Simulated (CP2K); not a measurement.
# BHOF (SMILES [O]BF) at PM6

Aim: the vertical ionisation energy of BHOF at PM6, from 2 runs. 

Program for the calculation: CP2K 2026.2.

3 further runs of the same task are left out: 1 that didn't finish, 2 set aside as unsound or not needed.

## 1. The structure to begin with

The species is BHOF (4 atoms), meant as a doublet with charge 0. As SMILES, `[O]BF`. The coordinates come from a GFN2-xTB relaxation.

Bond lengths: O1–B2 1.245 Å, B2–F3 1.330 Å, B2–H4 1.235 Å. Angles: O1–B2–F3 137.8°, O1–B2–H4 112.3°, F3–B2–H4 110.0°.

## 2. The energy at PM6

Input file job.inp:

```
&GLOBAL
  PROJECT job
  RUN_TYPE ENERGY
  PRINT_LEVEL MEDIUM
&END GLOBAL

&FORCE_EVAL
  METHOD QS
  &DFT
    MULTIPLICITY 2
    SPIN_POLARIZED T
    ! Quickstep
    &QS
      METHOD PM6
      EPS_DEFAULT 1.0E-10
      &SE
        &COULOMB
          CUTOFF [angstrom] 50
          RC_RANGE [angstrom] 0
        &END COULOMB
        &EXCHANGE
          CUTOFF [angstrom] 50
          RC_RANGE [angstrom] 0
        &END EXCHANGE
      &END SE
    &END QS
    ! cluster boundary conditions
    &POISSON
      PERIODIC NONE
      POISSON_SOLVER ANALYTIC
    &END POISSON
    &SCF
      SCF_GUESS ATOMIC
      EPS_SCF 1.0E-07
      MAX_SCF 100
      ADDED_MOS 4
      &DIAGONALIZATION
        ALGORITHM STANDARD
      &END DIAGONALIZATION
      &MIXING
        METHOD DIRECT_P_MIXING
        ALPHA 0.4
      &END MIXING
    &END SCF
    &PRINT
      &MOMENTS
        PERIODIC F
        REFERENCE COM
        MAX_MOMENT 1
      &END MOMENTS
      &MO ON
        ENERGIES T
        OCCUPATION_NUMBERS T
        NDIGITS 6
        &EACH
          QS_SCF 0
        &END EACH
        ADD_LAST NUMERIC
      &END MO
      &HIRSHFELD OFF
      &END HIRSHFELD
    &END PRINT
  &END DFT
  ! atoms, cell and kinds
  &SUBSYS
    &CELL
      ABC 14.4 13.3 13.2
      PERIODIC NONE
    &END CELL
    &COORD
      O      1.191710     0.322860    -0.402670
      B      0.026890     0.054200    -0.053890
      F     -1.206310     0.457950    -0.346130
      H     -0.012290    -0.835010     0.802690
    &END COORD
    &TOPOLOGY
      &CENTER_COORDINATES
      &END CENTER_COORDINATES
    &END TOPOLOGY
  &END SUBSYS
&END FORCE_EVAL
```

Launch:

```bash
$ OMP_NUM_THREADS=1 cp2k.psmp -i job.inp -o job.out
```

The program printed, cut to the lines that bear on the results:

```text
CP2K| version string:                                       CP2K version 2026.2
[...]
 GLOBAL| Method name                                                        CP2K
[...]
 GLOBAL| Run type                                                         ENERGY
[...]
                             - Atoms:                                          4
[...]
                             - Spherical basis functions:                     13
[...]
 Number of electrons:                                                          9
[...]
     1 P_Mix/Diag. 0.40E+00    0.0     0.44191898       -27.6830147071 -2.77E+01
[...]
    24 DIIS/Diag.  0.31E-07    0.0     0.00000004       -30.5753894727 -1.07E-13
  *** SCF run converged in    24 steps ***
  Core-core repulsion energy [eV]:                            632.99153331780974
  Core Hamiltonian energy [eV]:                             -1385.65728536926849
  Two-electron integral energy [eV]:                         -158.66581490880563
  Electronic energy [eV]:                                   -1464.99019282367135
  Total energy [eV]:                                         -831.99865950586172
  Atomic reference energy [eV]:                               827.61417920307633
  Heat of formation [kcal/mol]:                              -101.10852575120978
[...]
 SE_DIPOLE| Moment [Debye]          0.29294728       1.13397817      -1.11249661
 SE_DIPOLE| Derivative [a.u.]       0.00000000       0.00000000       0.00000000
 ENERGY| Total FORCE_EVAL ( QS ) energy [hartree]            -30.575389472718800
[...]
```

It took 0.46 s on 1 thread of Arm Neoverse N1, shared host; peak memory 0.14 GiB.

## 3. The singlet cation at the same level

Input file calc.inp:

```
&GLOBAL
    PROJECT calc
    RUN_TYPE ENERGY
    PRINT_LEVEL MEDIUM
&END
&FORCE_EVAL
    METHOD Quickstep
    &DFT
        CHARGE 1
        &QS
            METHOD PM6
            EPS_DEFAULT 1.0E-10
            &SE
                &COULOMB
                    CUTOFF [angstrom] 50
                    RC_RANGE [angstrom] 0
                &END
                &EXCHANGE
                    CUTOFF [angstrom] 50
                    RC_RANGE [angstrom] 0
                &END
            &END
        &END
        &POISSON
            PERIODIC NONE
            POISSON_SOLVER ANALYTIC
        &END
        &SCF
            SCF_GUESS ATOMIC
            EPS_SCF 1.0E-07
            MAX_SCF 30
            &OT
                MINIMIZER DIIS
                PRECONDITIONER FULL_ALL
            &END
            &OUTER_SCF
                EPS_SCF 1.0E-07
                MAX_SCF 8
            &END
        &END
        &PRINT
            &MOMENTS
                PERIODIC F
                REFERENCE COM
                MAX_MOMENT 1
            &END
            &MO_CUBES
                NLUMO 1
                NHOMO -1
                WRITE_CUBE F
            &END
            &HIRSHFELD OFF
            &END
        &END
    &END
    &SUBSYS
        &CELL
            ABC 14.4 13.3 13.2
            PERIODIC NONE
        &END
        &COORD
            O      1.191710     0.322860    -0.402670
            B      0.026890     0.054200    -0.053890
            F     -1.206310     0.457950    -0.346130
            H     -0.012290    -0.835010     0.802690
        &END
        &TOPOLOGY
            &CENTER_COORDINATES
            &END
        &END
    &END
&END
```

Launch:

```bash
$ OMP_NUM_THREADS=1 cp2k.psmp calc.inp > calc.out
```

The program printed, cut to the lines that bear on the results:

```text
CP2K| version string:                                       CP2K version 2026.2
[...]
 GLOBAL| Method name                                                        CP2K
[...]
 GLOBAL| Run type                                                         ENERGY
[...]
                             - Atoms:                                          4
[...]
                             - Spherical basis functions:                     13
[...]
 Number of electrons:                                                         16
[...]
     1 OT DIIS     0.15E+00    0.0     0.47782104       -28.0378954034 -2.80E+01
[...]
     4 OT DIIS     0.15E+00    0.0     0.00000006       -30.1338412433 -1.25E-12
  *** SCF run converged in     4 steps ***
  Core-core repulsion energy [eV]:                            632.99153331780974
  Core Hamiltonian energy [eV]:                             -1335.72113519831896
  Two-electron integral energy [eV]:                         -234.50783852628371
  Electronic energy [eV]:                                   -1452.97505446146079
  Total energy [eV]:                                         -819.98352114365105
  Atomic reference energy [eV]:                               827.61417920307633
  Heat of formation [kcal/mol]:                               175.96716911008971
[...]
 SE_DIPOLE| Moment [Debye]         -0.57043306       3.06495386      -2.89956159
 SE_DIPOLE| Derivative [a.u.]       0.00000000       0.00000000       0.00000000
 *** WARNING in qs_scf_post_se.F:140 :: Printing of MO cube files not ***
 *** implemented for Semi-Empirical method.                           ***
 ENERGY| Total FORCE_EVAL ( QS ) energy [hartree]            -30.133841243288501
[...]
```

Run time: 0.76 s. Hardware: 1 thread of Arm Neoverse N1, shared host; peak memory 0.14 GiB.

## 4. Results

Level: PM6.

```
                                          quantity            value
                        doublet BHOF: total energy     -30.57539 Eh
                       doublet BHOF: dipole moment           1.62 D
  doublet BHOF: HOMO energy (highest over α and β)        -12.18 eV
   doublet BHOF: LUMO energy (lowest over α and β)         -2.73 eV
                   doublet BHOF: heat of formation  -101.1 kcal/mol
                      singlet cation: total energy     -30.13384 Eh
                 singlet cation: heat of formation   176.0 kcal/mol
vertical ionisation energy (to the singlet cation)        12.015 eV
```

In words: The vertical ionisation energy comes to 12.02 eV (1159 kJ/mol). Only the singlet of the ionised species was computed; a triplet could lie lower.
